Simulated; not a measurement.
Interaction energy ladder

The pair of CH4O (SMILES CO, atoms 1–6) and CO (SMILES [C-]#[O+], atoms 7–8), both closed shells, in one local arrangement (a lower one may exist), relaxed at PBE0-D4/def2-TZVP:

C1  (-0.011, -0.195, -1.314)
O2  (-0.390, -1.064, -0.275)
H3  (-0.281, -0.676, -2.255)
H4  (1.070, -0.005, -1.329)
H5  (-0.533, 0.770, -1.266)
H6  (-0.169, -0.647, 0.562)
C7  (0.127, 0.611, 2.464)
O8  (0.186, 1.205, 3.413)
(Å)

Program: an electronic-structure code. Basis: def2-TZVPPD, with def2-QZVPPD for the basis limit. Cores are frozen in the correlated methods. B3LYP uses VWN-RPA correlation. Extrapolation: Hartree–Fock as exp(−7.88 √X), correlation as X^−2.97. Interaction energies count from these two fragments, frozen as in the pair, with the counterpoise correction; negative means bound.

What is the interaction energy by CCSD(T) at an estimated basis limit (MP2 extrapolated from triple and quadruple zeta, plus CCSD(T) − MP2 in triple zeta)? (Judge from chemistry; the value comes from the calculation.)

By the calculation: -1.93 kcal/mol. Hartree–Fock alone gives -0.13 kcal/mol at the basis limit. It counts from the two fragments frozen as in the pair.

The same quantity by other methods in triple zeta, and each one's difference from that estimate:
```
   method  E_int (kcal/mol)  difference
   PBE-D4             -2.49       -0.56
revPBE-D4             -1.75        0.18
  BLYP-D4             -1.89        0.04
r2SCAN-D4             -1.86        0.07
   B97M-V             -2.01       -0.08
  PBE0-D4             -2.17       -0.25
 B3LYP-D4             -1.93        0.00
 HSE06-D4             -2.19       -0.26
  wB97X-V             -1.91        0.02
  wB97M-V             -1.82        0.10
   B2PLYP             -1.58        0.34
       HF             -0.14        1.79
      MP2             -1.93       -0.01
     CCSD             -1.49        0.44
  CCSD(T)             -1.78        0.15
```
Differences are method less estimate.

Which atoms make the shortest contact between the fragments?

H6 and C7, 2.30 Å apart.

Basis-set superposition shift (counterpoise-corrected less uncorrected): CCSD(T) 0.37; MP2 0.39; HF 0.02; PBE0-D4 0.06; wB97M-V 0.05 kcal/mol.

T1 diagnostic: at most 0.020.

For scale, one of the runs: CCSD(T)/def2-TZVPPD, 222 basis functions, launched by `dft run in.yaml --threads 4 --pin off --events-out ev --progress --plain --max-ram 9574MiB`. Hardware: 4 CPU threads of an Intel Xeon Platinum 8488C, shared host. Wall time 61 s; peak host memory 3.7 GiB.
